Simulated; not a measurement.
System: CClF, net charge 0, singlet state. SMILES: F[C]Cl
Geometry: optimised at B3LYP-D3(BJ)/def2-TZVP.

Wanted: enthalpy of formation at 298 K, in kcal/mol. Conventions: spin-orbit terms left out; non-relativistic; open shells spin-unrestricted; no dispersion term unless named; LANL2DZ with its own core potentials from Na on. Ab initio and DFT rows: single points at B3LYP-D3(BJ) geometries, with unscaled harmonic terms from B3LYP/6-31G* at its own minima, enthalpies of formation by atomisation with measured atoms.

| species | coefficient | E at B3LYP/LANL2DZ, Eh | E at PBE0/def2-TZVPD, Eh | H(298 K) - E, kcal/mol |
|---|---|---|---|---|
| F[C]Cl | +1 | -152.76295 | -597.82503 | 6.01 |
| C atom | -1 | -37.85342 | -37.80543 | - |
| Cl atom | -1 | -14.89606 | -459.99797 | - |
| F atom | -1 | -99.74999 | -99.67703 | - |

The atoms take no thermal term, since their enthalpies of formation at 0 K are used: the result is the sum of coefficient times E, plus the molecule's thermal term, plus number times (enthalpy of formation minus H(298) - H(0)) over the atoms. Measured values of the atoms (G2/97 table in ASE), kcal/mol:

```json
[
 {"atom": "C", "number": "1", "enthalpy of formation of the gas at 0 K": "169.98", "H(298) - H(0) of the element's standard state": "0.25"},
 {"atom": "Cl", "number": "1", "enthalpy of formation of the gas at 0 K": "28.59", "H(298) - H(0) of the element's standard state": "1.10"},
 {"atom": "F", "number": "1", "enthalpy of formation of the gas at 0 K": "18.47", "H(298) - H(0) of the element's standard state": "1.05"}
]
```

 1 Eh = 627.5095 kcal/mol.

Problem. Work the quantity out at each level.

Solution. 
- B3LYP/LANL2DZ: the sum of coefficient times E is -0.26348 Eh, or -165.34 kcal/mol; the thermal terms add 6.01; the atoms' measured terms add 214.64. Result: 55.3 kcal/mol.
- PBE0/def2-TZVPD: the sum of coefficient times E is -0.34460 Eh, or -216.24 kcal/mol; the thermal terms add 6.01; the atoms' measured terms add 214.64. Result: 4.4 kcal/mol.
